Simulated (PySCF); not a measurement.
Species: 4-cyanobenzaldehyde radical anion, C8H5NO (charge -1 and doublet state).
Numbering: `[N:1]#[C:2][c:3]1[cH:4][cH:5][c:6]([CH:7]=[O:8])[cH:9][cH:10]1` (hydrogens: H11 on C4; H12 on C5; H13 on C7; H14 on C9; H15 on C10)

Cartesian coordinates in Å at the PBE0-D3(BJ)/def2-SVP level; atoms count from 1:
```xyz
15
C8H5NO angstrom
N      4.1541    0.0138    0.6563
C      2.9967    0.0115    0.4755
C      1.6044    0.0064    0.2569
C      0.8768    1.2251    0.0764
C     -0.4767    1.2184   -0.1412
C     -1.2223   -0.0030   -0.1979
C     -2.6328    0.0057   -0.4307
O     -3.3486    1.0013   -0.6062
C     -0.4897   -1.2146   -0.0138
C      0.8657   -1.2180    0.2040
H      1.4234    2.1719    0.1150
H     -1.0337    2.1487   -0.2795
H     -3.0921   -1.0241   -0.4477
H     -1.0345   -2.1650   -0.0507
H      1.4005   -2.1621    0.3398
```

The hyperfine couplings belong to this conformer and change with its torsions.

The species is 4-cyanobenzaldehyde radical anion, `O=Cc1ccc(cc1)C#N` [SMILES of the parent framework; charge -1 and doublet state].

Computed with PySCF, UKS B3LYP, IGLO-III on C N O, pcH-1 on H, non-relativistic, mean-field spin-orbit, GIAO. Whether the extra electron is bound in the gas phase wasn't checked; a finite basis holds it in any case. The geometry's basis has no diffuse functions, a weakness for an anion. No stability test was run, so a lower SCF solution isn't excluded.

**Question.** Give the principal g shifts and their parts.

**Answer.** 
```csv
Δg (ppm),1,2,3
relativistic mass correction,-194,-194,-194
gauge correction,2,40,43
orbital Zeeman/spin–orbit,-4,1754,2498
total,-196,1600,2347
```

So g = 2.00212, 2.00392, 2.00467 and g_iso = 2.00357; the tensor is rhombic: the two nearest values differ by 29 % of g3 − g1. Axes: g1 is normal to the molecular plane, g2 points within 11° of the C5–C6 bond and g3 points within 13° of the C7–O8 bond.

**Question.** What are the electron Larmor frequencies g μB B/h along the three axes at 1200 mT?

**Answer.** 33.6267, 33.6568, 33.6694 GHz for g1, g2 and g3, a range of 42.7 MHz.

**Question.** What effective moment and Curie constant follow for a powder?

**Answer.** With the mean of g² = 4.0143 and S(S+1) = 0.75: μ_eff = √(⟨g²⟩S(S+1)) = 1.735 μB and χT = 0.12505·⟨g²⟩·S(S+1) = 0.376 cm³ K/mol (cgs; spin-Hamiltonian part alone).

**Question.** In a frozen sample, at which fields do the three g values resonate at 9.5, 34, 94 and 263 GHz (hyperfine left aside), and which band first spreads them over more than twice a line width of 1.0 mT?

**Answer.** 
| band | GHz | B(g3) mT | B(g2) mT | B(g1) mT | spread mT |
| --- | --- | --- | --- | --- | --- |
| X | 9.5 | 338.59 | 338.71 | 339.02 | 0.43 |
| Q | 34.0 | 1211.78 | 1212.24 | 1213.32 | 1.54 |
| W | 94.0 | 3350.23 | 3351.48 | 3354.48 | 4.26 |
| J | 263.0 | 9373.51 | 9377.00 | 9385.41 | 11.91 |

The spread grows in proportion to the frequency. W band is the first where it exceeds 2.0 mT.

The Mulliken spin populations are largest on C3 (+0.26), O8 (+0.20), C6 (+0.16) and N1 (+0.16). Four atoms exceed +0.15.

The HOMO–LUMO gaps are 3.02 eV among the α and 4.50 eV among the β orbitals.

On an x86-64 server with one thread, on a shared host, this took 94 s.
